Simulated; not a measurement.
# AlB2H5: two torsions

How does the energy of AlB₂H₅, SMILES [BH2][AlH][BH2] change over two coordinates at once? A grid of runs gives the map.

Method: RKS B3LYP-D4/def2-TZVP; program: unnamed code.

## (1) The system as given

SMILES `[BH2][AlH][BH2]`, 8 atoms, charge 0, spin multiplicity 1.

Atoms are counted from 1 here; the program's logs count them from 0.

Bond lengths: B1–Al2 2.116 Å, B1–H4 1.222 Å, B1–H5 1.221 Å, Al2–B3 2.116 Å, Al2–H6 1.617 Å, B3–H7 1.222 Å, B3–H8 1.222 Å. Angles: Al2–B1–H4 122.2°, Al2–B1–H5 122.9°, H4–B1–H5 114.8°, B1–Al2–B3 122.4°, B1–Al2–H6 118.8°, B3–Al2–H6 118.7°, Al2–B3–H7 122.7°, Al2–B3–H8 122.4°, H7–B3–H8 114.8°.

Geometry (Å):

| atom | x (Å) | y (Å) | z (Å) |
| --- | --- | --- | --- |
| B1 | -1.0763 | 0.8465 | -1.2846 |
| Al2 | 0.0460 | 0.5404 | 0.4824 |
| B3 | 1.0459 | -1.2786 | 0.8912 |
| H4 | -2.2608 | 0.5576 | -1.3624 |
| H5 | -0.5901 | 1.2974 | -2.3103 |
| H6 | 0.1328 | 1.7361 | 1.5682 |
| H7 | 2.1969 | -1.4922 | 0.5424 |
| H8 | 0.5057 | -2.2070 | 1.4731 |

This geometry comes from a loose relaxation at PBE in a small basis, which is not shown.

## (2) Geometry optimisation

input.yaml

```yaml
crystal:
  periodic: [false, false, false]
  atoms:
    - { symbol: B, position_ang: [-1.076314, 0.846511, -1.284582] }
    - { symbol: Al, position_ang: [0.04599, 0.540381, 0.482419] }
    - { symbol: B, position_ang: [1.04588, -1.278634, 0.891164] }
    - { symbol: H, position_ang: [-2.260836, 0.557569, -1.362427] }
    - { symbol: H, position_ang: [-0.590134, 1.297364, -2.310332] }
    - { symbol: H, position_ang: [0.132809, 1.736054, 1.568212] }
    - { symbol: H, position_ang: [2.196911, -1.492243, 0.54241] }
    - { symbol: H, position_ang: [0.505694, -2.207022, 1.473135] }
basis:
  gaussian: { orbitals: def2-TZVP }
hamiltonian:
  xc: { name: B3LYP }
  dispersion: d4
output:
  forces: true
relax:
  f_tol: 0.003
  max_steps: 120
```

The run is started by

```bash
> dft run input.yaml --threads 1 --pin off --max-ram 2560MiB --backend cpu --events-out ev --progress --plain --runs-dir out
```

Standard output (excerpt; [...] marks lines left out):

```text
Warning: RAYON_NUM_THREADS=1 ignored (pool sized by the plan → 1); use --threads N
[...]
Functional definition: B3LYP
[...]
817 factors; their error is unknown
[...]
mean field -8029.66872593 eV, -295.0848829730 hartree, gradient 5.6e-5 eV, S^2 0.000000; 0 other end points of the search recorded, 0 dependent functions left out
[...]
reference -8029.66902942 eV, -295.0848941261 hartree; 14, 14 occupied and 115, 115 virtual orbitals, 817 factors
relax step   1: F+E_penalty+E_count = -8029.83781399 eV  Δ(F+E_penalty+E_count) = +0.000e0 eV  max|allowed force component| = 5.292e-1 eV/Å  Δτ_max = 0.0000 Å  (26 SCF iters, accepted)
[...]
relax step   4: F+E_penalty+E_count = -8029.86943854 eV  Δ(F+E_penalty+E_count) = -8.315e-4 eV  max|allowed force component| = 9.535e-3 eV/Å  Δτ_max = 0.0090 Å  (32 SCF iters, accepted)
[...]
relax step   5: F+E_penalty+E_count = -8029.86946496 eV  Δ(F+E_penalty+E_count) = -2.641e-5 eV  max|allowed force component| = 2.693e-3 eV/Å  Δτ_max = 0.0011 Å  (24 SCF iters, accepted)
817 factors; their error is unknown
mean field -8029.70005493 eV, -295.0860342925 hartree, gradient 1.7e-5 eV, S^2 0.000000; 1 other end points of the search recorded, 0 dependent functions left out
[...]
reference -8029.70035695 eV, -295.0860453914 hartree; 14, 14 occupied and 115, 115 virtual orbitals, 817 factors
Total energy: -8029.86976697 eV, -295.0922710951 hartree
Atom 0 at    -1.078176     0.844532    -1.284999 Å, force    -0.002693    -0.000040    -0.001442 eV/Å
Atom 1 at     0.043562     0.537228     0.482184 Å, force    -0.000690    -0.000957    -0.000147 eV/Å
Atom 2 at     1.046413    -1.280297     0.890328 Å, force     0.000705    -0.002372     0.001064 eV/Å
Atom 3 at    -2.240415     0.572373    -1.366584 Å, force    -0.000233     0.001163     0.000191 eV/Å
Atom 4 at    -0.601155     1.287857    -2.288542 Å, force     0.002238    -0.000334     0.000674 eV/Å
Atom 5 at     0.131245     1.718492     1.550507 Å, force     0.000305     0.000531     0.000144 eV/Å
Atom 6 at     2.174756    -1.489708     0.552414 Å, force     0.000184     0.001703    -0.001088 eV/Å
Atom 7 at     0.523771    -2.190497     1.464691 Å, force     0.000184     0.000306     0.000604 eV/Å
Dipole moment:    -0.002237    -0.042310    -0.039178 e Å
```

Run time: 17 s. Hardware: 1 thread of Arm Neoverse V2, shared host; peak memory 0.2 GiB.

Relaxation path:

| step | energy from step 1 (eV) | largest force component (eV/Å) |
| --- | --- | --- |
| 1 | 0.0000 | 0.5292 |
| 2 | -0.0290 | 0.1596 |
| 3 | -0.0308 | 0.0809 |
| 4 | -0.0316 | 0.0095 |
| 5 | -0.0317 | 0.0027 |

Bond lengths before and after, largest changes first:

| bond | before (Å) | after (Å) | change (Å) |
| --- | --- | --- | --- |
| B1–H4 | 1.222 | 1.196 | -0.025 |
| B3–H7 | 1.222 | 1.196 | -0.025 |
| B3–H8 | 1.222 | 1.196 | -0.025 |
| B1–H5 | 1.221 | 1.196 | -0.025 |
| Al2–H6 | 1.617 | 1.595 | -0.022 |
| B1–Al2 | 2.116 | 2.116 | +0.000 |
| Al2–B3 | 2.116 | 2.116 | +0.000 |

## (3) The grid

The axes are (1) dihedral B1–Al2–B3–H7: 12 values from −180 to 150 °, periodic; (2) dihedral H4–B1–Al2–B3: 12 values from −180 to 150 °, periodic.

Nothing else is relaxed (all other coordinates rigid). Energies count from the relaxed molecule at the same level. Points are written as (first, second).

Below, 3 of the grid's runs; all are launched alike.

## (4) The run at (90°, 90°)

input.yaml

```yaml
crystal:
  periodic: [false, false, false]
  atoms:
    - { symbol: B, position_ang: [-1.078176, 0.844532, -1.284999] }
    - { symbol: Al, position_ang: [0.043562, 0.537228, 0.482184] }
    - { symbol: B, position_ang: [1.069738, -1.27013, 0.87729] }
    - { symbol: H, position_ang: [-2.240415, 0.572373, -1.366584] }
    - { symbol: H, position_ang: [-0.601155, 1.287857, -2.288542] }
    - { symbol: H, position_ang: [0.112989, 1.710423, 1.560692] }
    - { symbol: H, position_ang: [2.202533, -1.460406, 0.542971] }
    - { symbol: H, position_ang: [0.557088, -2.193221, 1.439967] }
basis:
  gaussian: { orbitals: def2-TZVP }
hamiltonian:
  xc: { name: B3LYP }
  dispersion: d4
output:
  forces: true
```

The run is started by

```bash
> dft run input.yaml --threads 1 --pin off --max-ram 2560MiB --backend cpu --events-out ev --progress --plain --runs-dir out
```

Standard output (excerpt; [...] marks lines left out):

```text
Warning: RAYON_NUM_THREADS=1 ignored (pool sized by the plan → 1); use --threads N
[...]
[... 1 set-up line as earlier in the session ...]
[...]
817 factors; their error is unknown
[...]
mean field -8029.70003039 eV, -295.0860333906 hartree, gradient 3.3e-5 eV, S^2 0.000000; 0 other end points of the search recorded, 0 dependent functions left out
[...]
reference -8029.70033240 eV, -295.0860444895 hartree; 14, 14 occupied and 115, 115 virtual orbitals, 817 factors
Total energy: -8029.86974243 eV, -295.0922701930 hartree
Atom 0 at    -1.078176     0.844532    -1.284999 Å, force    -0.001806     0.000448    -0.001987 eV/Å
Atom 1 at     0.043562     0.537228     0.482184 Å, force    -0.000770    -0.001046    -0.000043 eV/Å
Atom 2 at     1.069738    -1.270130     0.877290 Å, force    -0.002009    -0.003605     0.002551 eV/Å
Atom 3 at    -2.240415     0.572373    -1.366584 Å, force     0.000524    -0.001791    -0.000321 eV/Å
Atom 4 at    -0.601155     1.287857    -2.288542 Å, force     0.001162     0.002434     0.001367 eV/Å
Atom 5 at     0.112989     1.710423     1.560692 Å, force     0.001847     0.001237    -0.000722 eV/Å
Atom 6 at     2.202533    -1.460406     0.542971 Å, force     0.000030     0.002238    -0.001842 eV/Å
Atom 7 at     0.557088    -2.193221     1.439967 Å, force     0.001023     0.000085     0.000996 eV/Å
Dipole moment:    -0.001516    -0.041968    -0.039584 e Å
```

Wall time 2.8 s (1 thread of Arm Neoverse V2, shared host); peak memory 0.2 GiB.

Energy on the map's scale: 0.0 kJ/mol.

## (5) Point (−120°, −30°)

input.yaml

```yaml
crystal:
  periodic: [false, false, false]
  atoms:
    - { symbol: B, position_ang: [-1.078176, 0.844532, -1.284999] }
    - { symbol: Al, position_ang: [0.043562, 0.537228, 0.482184] }
    - { symbol: B, position_ang: [-0.823233, 0.632324, 2.409699] }
    - { symbol: H, position_ang: [-2.240415, 0.572373, -1.366584] }
    - { symbol: H, position_ang: [-0.601155, 1.287857, -2.288542] }
    - { symbol: H, position_ang: [1.603482, 0.228464, 0.356882] }
    - { symbol: H, position_ang: [-0.467231, 1.412014, 3.244291] }
    - { symbol: H, position_ang: [-1.700144, -0.102608, 2.759575] }
basis:
  gaussian: { orbitals: def2-TZVP }
hamiltonian:
  xc: { name: B3LYP }
  dispersion: d4
output:
  forces: true
```

The run is started by

```bash
> dft run input.yaml --threads 1 --pin off --max-ram 2560MiB --backend cpu --events-out ev --progress --plain --runs-dir out
```

Standard output (excerpt; [...] marks lines left out):

```text
Warning: RAYON_NUM_THREADS=1 ignored (pool sized by the plan → 1); use --threads N
[...]
[... 1 set-up line as earlier in the session ...]
[...]
817 factors; their error is unknown
[...]
mean field -8029.48999496 eV, -295.0783147309 hartree, gradient 7.0e-5 eV, S^2 0.000000; 0 other end points of the search recorded, 0 dependent functions left out
[...]
reference -8029.49028817 eV, -295.0783255064 hartree; 14, 14 occupied and 115, 115 virtual orbitals, 817 factors
Total energy: -8029.66030918 eV, -295.0845736633 hartree
Atom 0 at    -1.078176     0.844532    -1.284999 Å, force    -0.176441     0.054974    -0.359979 eV/Å
Atom 1 at     0.043562     0.537228     0.482184 Å, force     0.202009     0.019555     0.208375 eV/Å
Atom 2 at    -0.823233     0.632324     2.409699 Å, force     0.088654     0.025228     0.100966 eV/Å
Atom 3 at    -2.240415     0.572373    -1.366584 Å, force     0.023993    -0.070950    -0.026960 eV/Å
Atom 4 at    -0.601155     1.287857    -2.288542 Å, force    -0.039657     0.102038     0.038959 eV/Å
Atom 5 at     1.603482     0.228464     0.356882 Å, force    -0.025959    -0.151407     0.017872 eV/Å
Atom 6 at    -0.467231     1.412014     3.244291 Å, force    -0.101571     0.069121    -0.006100 eV/Å
Atom 7 at    -1.700144    -0.102608     2.759575 Å, force     0.028972    -0.048559     0.026868 eV/Å
Dipole moment:    -0.081448     0.012621    -0.020171 e Å
```

Wall time 2.8 s (1 thread of Arm Neoverse V2, shared host); peak memory 0.2 GiB.

Energy on the map's scale: 20.2 kJ/mol.

## (6) The run at (150°, −150°)

input.yaml

```yaml
crystal:
  periodic: [false, false, false]
  atoms:
    - { symbol: B, position_ang: [-1.078176, 0.844532, -1.284999] }
    - { symbol: Al, position_ang: [0.043562, 0.537228, 0.482184] }
    - { symbol: B, position_ang: [1.692276, 1.754156, 1.008035] }
    - { symbol: H, position_ang: [-2.240415, 0.572373, -1.366584] }
    - { symbol: H, position_ang: [-0.601155, 1.287857, -2.288542] }
    - { symbol: H, position_ang: [-0.365262, -0.661569, 1.45179] }
    - { symbol: H, position_ang: [2.005866, 1.968369, 2.142483] }
    - { symbol: H, position_ang: [2.378061, 2.29869, 0.192748] }
basis:
  gaussian: { orbitals: def2-TZVP }
hamiltonian:
  xc: { name: B3LYP }
  dispersion: d4
output:
  forces: true
```

The run is started by

```bash
> dft run input.yaml --threads 1 --pin off --max-ram 2560MiB --backend cpu --events-out ev --progress --plain --runs-dir out
```

Standard output (excerpt; [...] marks lines left out):

```text
Warning: RAYON_NUM_THREADS=1 ignored (pool sized by the plan → 1); use --threads N
[...]
[... 1 set-up line as earlier in the session ...]
[...]
817 factors; their error is unknown
[...]
mean field -8029.38273644 eV, -295.0743730529 hartree, gradient 3.5e-5 eV, S^2 0.000000; 0 other end points of the search recorded, 0 dependent functions left out
[...]
reference -8029.38302642 eV, -295.0743837096 hartree; 14, 14 occupied and 115, 115 virtual orbitals, 817 factors
Total energy: -8029.55339182 eV, -295.0806445227 hartree
Atom 0 at    -1.078176     0.844532    -1.284999 Å, force    -0.268547     0.008746    -0.257842 eV/Å
Atom 1 at     0.043562     0.537228     0.482184 Å, force    -0.093405    -0.200442     0.207645 eV/Å
Atom 2 at     1.692276     1.754156     1.008035 Å, force     0.226848     0.255617     0.169339 eV/Å
Atom 3 at    -2.240415     0.572373    -1.366584 Å, force    -0.025188     0.117194     0.002429 eV/Å
Atom 4 at    -0.601155     1.287857    -2.288542 Å, force     0.024506    -0.077442    -0.028907 eV/Å
Atom 5 at    -0.365262    -0.661569     1.451790 Å, force     0.090324    -0.098969    -0.080894 eV/Å
Atom 6 at     2.005866     1.968369     2.142483 Å, force    -0.028989     0.083163    -0.008921 eV/Å
Atom 7 at     2.378061     2.298690     0.192748 Å, force     0.074450    -0.087867    -0.002849 eV/Å
Dipole moment:     0.024748     0.064637    -0.055403 e Å
```

It took 2.8 s on 1 thread of Arm Neoverse V2, shared host; peak memory 0.2 GiB.

On the map this point reads 30.5 kJ/mol.

## (7) Energy over the grid

144 points were computed. Energies in kJ/mol, from the relaxed molecule at the same level:

| dihedral H4–B1–Al2–B3 (°) ↓, dihedral B1–Al2–B3–H7 (°) → | −180 | −150 | −120 | −90 | −60 | −30 | 0 | 30 | 60 | 90 | 120 | 150 |
| --- | --- | --- | --- | --- | --- | --- | --- | --- | --- | --- | --- | --- |
| 150 | 36.5 | 30.7 | 20.2 | 15.3 | 20.1 | 30.6 | 36.6 | 30.7 | 20.2 | 15.3 | 20.0 | 30.6 |
| 120 | 25.9 | 20.2 | 9.8 | 5.0 | 9.7 | 20.1 | 25.9 | 20.2 | 9.7 | 4.9 | 9.6 | 20.0 |
| 90 | 20.9 | 15.0 | 4.7 | 0.1 | 4.9 | 15.2 | 20.8 | 15.0 | 4.7 | 0.0 | 4.8 | 15.2 |
| 60 | 25.5 | 19.5 | 9.2 | 4.6 | 9.6 | 20.0 | 25.5 | 19.4 | 9.1 | 4.6 | 9.5 | 20.0 |
| 30 | 36.1 | 30.0 | 19.5 | 15.0 | 20.0 | 30.5 | 36.1 | 29.9 | 19.4 | 14.9 | 19.9 | 30.5 |
| 0 | 42.2 | 36.2 | 25.6 | 20.9 | 25.9 | 36.5 | 42.2 | 36.2 | 25.6 | 20.8 | 25.8 | 36.4 |
| −30 | 36.5 | 30.7 | 20.2 | 15.4 | 20.2 | 30.7 | 36.6 | 30.7 | 20.2 | 15.4 | 20.1 | 30.7 |
| −60 | 25.9 | 20.2 | 9.8 | 5.0 | 9.8 | 20.2 | 26.0 | 20.2 | 9.8 | 5.0 | 9.7 | 20.1 |
| −90 | 20.9 | 15.1 | 4.8 | 0.1 | 5.0 | 15.3 | 20.9 | 15.0 | 4.7 | 0.1 | 4.9 | 15.3 |
| −120 | 25.6 | 19.6 | 9.2 | 4.7 | 9.6 | 20.0 | 25.5 | 19.5 | 9.1 | 4.6 | 9.6 | 20.0 |
| −150 | 36.2 | 30.1 | 19.6 | 15.0 | 20.0 | 30.5 | 36.1 | 30.0 | 19.5 | 14.9 | 20.0 | 30.5 |
| −180 | 42.2 | 36.3 | 25.7 | 20.9 | 25.8 | 36.4 | 42.3 | 36.2 | 25.6 | 20.8 | 25.8 | 36.4 |

On the same grid, dipole moment (D):

| dihedral H4–B1–Al2–B3 (°) ↓, dihedral B1–Al2–B3–H7 (°) → | −180 | −150 | −120 | −90 | −60 | −30 | 0 | 30 | 60 | 90 | 120 | 150 |
| --- | --- | --- | --- | --- | --- | --- | --- | --- | --- | --- | --- | --- |
| 150 | 0.48 | 0.43 | 0.40 | 0.41 | 0.42 | 0.45 | 0.48 | 0.42 | 0.40 | 0.41 | 0.42 | 0.45 |
| 120 | 0.48 | 0.40 | 0.33 | 0.32 | 0.35 | 0.42 | 0.47 | 0.40 | 0.32 | 0.31 | 0.34 | 0.42 |
| 90 | 0.49 | 0.41 | 0.31 | 0.28 | 0.31 | 0.41 | 0.49 | 0.40 | 0.31 | 0.28 | 0.31 | 0.41 |
| 60 | 0.48 | 0.42 | 0.34 | 0.31 | 0.32 | 0.40 | 0.48 | 0.42 | 0.34 | 0.31 | 0.32 | 0.40 |
| 30 | 0.48 | 0.45 | 0.42 | 0.41 | 0.40 | 0.43 | 0.48 | 0.45 | 0.42 | 0.40 | 0.39 | 0.43 |
| 0 | 0.50 | 0.48 | 0.48 | 0.49 | 0.48 | 0.48 | 0.50 | 0.48 | 0.48 | 0.49 | 0.48 | 0.48 |
| −30 | 0.48 | 0.43 | 0.41 | 0.42 | 0.43 | 0.46 | 0.48 | 0.43 | 0.40 | 0.41 | 0.42 | 0.45 |
| −60 | 0.48 | 0.40 | 0.33 | 0.32 | 0.35 | 0.43 | 0.48 | 0.40 | 0.33 | 0.32 | 0.35 | 0.42 |
| −90 | 0.49 | 0.41 | 0.32 | 0.29 | 0.32 | 0.42 | 0.49 | 0.41 | 0.31 | 0.28 | 0.32 | 0.41 |
| −120 | 0.48 | 0.42 | 0.35 | 0.32 | 0.33 | 0.40 | 0.48 | 0.42 | 0.34 | 0.31 | 0.32 | 0.40 |
| −150 | 0.48 | 0.45 | 0.42 | 0.41 | 0.40 | 0.43 | 0.48 | 0.45 | 0.42 | 0.41 | 0.40 | 0.43 |
| −180 | 0.50 | 0.48 | 0.48 | 0.49 | 0.48 | 0.48 | 0.50 | 0.48 | 0.48 | 0.49 | 0.48 | 0.48 |

The largest force on an atom (eV/Å) at each point:

```
dihedral H4–B1–Al2–B3 (°) ↓, dihedral B1–Al2–B3–H7 (°) →  −180  −150  −120   −90   −60   −30     0    30    60    90   120   150
                                                     150  0.54  0.38  0.41  0.41  0.40  0.39  0.56  0.39  0.41  0.41  0.40  0.40
                                                     120  0.57  0.40  0.14  0.13  0.18  0.41  0.58  0.40  0.14  0.13  0.15  0.40
                                                      90  0.58  0.41  0.15  0.09  0.15  0.41  0.58  0.40  0.12  0.00  0.12  0.41
                                                      60  0.58  0.41  0.18  0.14  0.16  0.41  0.57  0.39  0.14  0.12  0.14  0.41
                                                      30  0.56  0.39  0.38  0.40  0.40  0.38  0.55  0.39  0.39  0.40  0.40  0.39
                                                       0  0.53  0.54  0.57  0.58  0.58  0.56  0.53  0.55  0.57  0.58  0.58  0.56
                                                     −30  0.54  0.38  0.40  0.41  0.42  0.39  0.56  0.38  0.41  0.42  0.42  0.39
                                                     −60  0.57  0.40  0.15  0.16  0.19  0.41  0.58  0.40  0.15  0.16  0.19  0.39
                                                     −90  0.58  0.41  0.15  0.10  0.15  0.41  0.58  0.40  0.13  0.09  0.14  0.40
                                                    −120  0.58  0.41  0.19  0.15  0.16  0.41  0.57  0.39  0.18  0.15  0.15  0.41
                                                    −150  0.56  0.38  0.40  0.40  0.40  0.38  0.55  0.38  0.41  0.40  0.40  0.38
                                                    −180  0.53  0.56  0.58  0.58  0.57  0.55  0.53  0.56  0.58  0.58  0.57  0.55
```

Energy (kJ/mol) at eleven even steps along the easiest path on the interpolated surface, from its minimum near (90°, 90°): 0.0, 1.2, 6.2, 11.4, 18.0, 20.8, 19.3, 13.5, 8.1, 2.3, 0.1.

## (8) Results

```
                       quantity                                                                 value
                   lowest point                                                (90°, 90°), 0.0 kJ/mol
         highest computed point                             (0°, −180°), 42.3 kJ/mol above the lowest
              dipole moment (D)   0.28 at (90°, 90°) to 0.50 at (−180°, 0°); 0.28 at the lowest point
largest force on an atom (eV/Å)  0.00 at (90°, 90°) to 0.58 at (−180°, 60°); 0.00 at the lowest point
        time for the whole task                                      7.1 min on 1 thread, shared host
```

What this shows: The lowest computed point is at (90°, 90°), 0.0 kJ/mol from the relaxed molecule at the same level; the map holds 4 wells of about this depth. It is the only kind of minimum in the scanned range. The highest computed point, (0°, −180°), lies 42.3 kJ/mol above the lowest. On the interpolated surface the easiest way out of the lowest well to the well at (−90°, 90°) passes a barrier of about 21 kJ/mol. Round the minimum the two coordinates are nearly uncoupled.
